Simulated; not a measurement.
input.yaml

```yaml
crystal:
  periodic: [false, false, false]
  atoms:
    - { symbol: Al, position_ang: [0.0, 0.0, 0.0] }
    - { symbol: H, position_ang: [0.0, 0.0, 1.91] }
    - { symbol: H, position_ang: [1.351, 0.0, -0.78] }
    - { symbol: H, position_ang: [-1.351, 0.0, -0.78] }
    - { symbol: "N", position_ang: [0.0928, -2.1047, 0.7] }
    - { symbol: H, position_ang: [-0.4256, -2.8627, 0.1705] }
    - { symbol: H, position_ang: [0.6555, -2.3517, 1.5637] }
    - { symbol: H, position_ang: [0.0453, -1.027, 1.8385] }
basis:
  gaussian: { orbitals: cc-pVDZ }
hamiltonian:
  xc: b3lyp
  dispersion: d4
relax:
  f_tol: 0.15
  max_steps: 25
  restrain:
    - { distance: [0, 4], at: 1.92, k: 30.0 }
    - { distance: [7, 1], at: 0.66, k: 30.0 }
    - { distance: [0, 1], at: 2.76, k: 30.0 }
    - { distance: [7, 4], at: 2.26, k: 30.0 }
```

Run as:

```bash
$ dft run input.yaml --threads 1 --pin off --max-ram 2048MiB --backend cpu --events-out ev --progress --plain --runs-dir out
```

Hardware: 1 thread of Arm Neoverse V1, with other jobs on the host.

Roughly how long does this run take, and how much memory?

21 s, with a peak of 0.11 GiB, for 9 ionic steps.
